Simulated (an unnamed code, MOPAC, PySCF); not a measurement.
Noncovalent pair: H2O (SMILES O) (first 3 atoms) with H2O (SMILES O); geometry from B3LYP-D3(BJ)/def2-TZVP.
(charge 0, multiplicity 1):
| atom | x (Å) | y (Å) | z (Å) |
|---|---|---|---|
| O | -0.0923 | 0.2460 | 0.6045 |
| H | 0.7779 | 0.2731 | 0.1918 |
| H | -0.5507 | -0.4981 | 0.1986 |
| O | 0.2695 | -0.3682 | 3.4119 |
| H | 0.1093 | -0.0922 | 2.4952 |
| H | -0.1261 | 0.3173 | 3.9581 |

Counterpoise-corrected where a basis set is named; no monomer relaxation. Rows marked so take none.

Cores are frozen in the correlated methods. CBS(a, b) extrapolates the correlation energy as X⁻³ and adds the Hartree–Fock energy of set b. Rows in 3-21G, 6-311+G**, 6-31G*, STO-3G carry no dispersion term and start afresh at each structure (6-31G* with six Cartesian d functions). MP2/6-31G* freezes PySCF's default core. The state that AM1, PM3, PM6, PM7 reach isn't checked; PM7 holds dispersion and hydrogen-bond terms.

Run with the unnamed code; MOPAC for AM1, PM3, PM6, PM7 (differences of heats of formation); PySCF for 3-21G rows, 6-311+G** rows, 6-31G* rows, STO-3G rows, the dispersion terms. Each number belongs to the level named beside it.

Other levels give for the interaction energy: PBE/def2-TZVPPD -218.0; B3LYP/def2-TZVPPD -198.2; B3LYP-D3(BJ)/def2-TZVPPD -226.0; wB97M-V/def2-TZVPPD -218.6; MP2/CBS(aug-cc-pVTZ, aug-cc-pVQZ) + ΔCCSD(T)/aug-cc-pVTZ -220.1 meV.

Common cheap choices:

```tsv
level	interaction energy (meV)	less -220.1 (MP2/CBS(aug-cc-pVTZ, aug-cc-pVQZ) + ΔCCSD(T)/aug-cc-pVTZ)
AM1	-120.6	99.5
PM3	-130.5	89.7
PM6	-174.2	46.0
PM7	-214.9	5.2
HF/STO-3G (no counterpoise)	-246.0	-25.9
HF/3-21G (no counterpoise)	-462.9	-242.8
B3LYP/6-311+G** (no counterpoise)	-252.6	-32.5
MP2/6-31G*	-229.7	-9.6
```
